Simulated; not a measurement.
The input, for the program:

```yaml
crystal:
  periodic: [false, false, false]
  atoms:
    - {symbol: C, position_ang: [0.139933, -0.005882, 1.564023]}
    - {symbol: As, position_ang: [-0.024941, 0.002492, -0.220505]}
    - {symbol: H, position_ang: [0.051679, 1.173233, -1.132395]}
    - {symbol: H, position_ang: [0.134788, -1.288367, -1.114181]}
basis:
  gaussian: {orbitals: cc-pVDZ}
magnetization: {spin_polarized: false, initial_magnetization: 1}
hamiltonian: {xc: hf}
symmetry: c1
output: {orbitals: {seedname: orbitals}}
```

```sh
$ dft run in.yaml --threads 1 --pin off --events-out ev --progress --plain --max-ram 2393MiB
```

Task: How does this run end?

Result: Refused. The input was made wrong on purpose (unknown input key), so the run isn't a sound calculation of what was asked.
```
Error: YAML parse error: error: line 12 column 1: unknown field `symmetry`, expected one of crystal, accuracy, basis, kpoints, hamiltonian, magnetization, projection, total_charge, correlation, batch, efield, external_charges, scf, relax, neb, saddle, md, ramp, phonons, dielectric, real_time, elastic, magnetic_configurations, gw, evaluate, workflow, output, checkpoint, execution
  --> <input>:12:1
   |
10 | magnetization: {spin_polarized: false, initial_magnetization: 1}
11 | hamiltonian: {xc: hf}
12 | symmetry: c1
   | ^ unknown field `symmetry`, expected one of crystal, accuracy, basis, kpoints, hamiltonian, magnetization, projection, total_charge, correlation, batch, efield, external_charges, scf, relax, neb, saddle, md, ramp, phonons, dielectric, real_time, elastic, magnetic_configurations, gw, evaluate, workflow, output, checkpoint, execution
13 | output: {orbitals: {seedname: orbitals}}
   |
```

Time and hardware: the run behind this (4 atoms in its input) lasted 0.03 s of wall time on one thread of AMD EPYC. The host was shared, so the time is rough. The program was a development build.
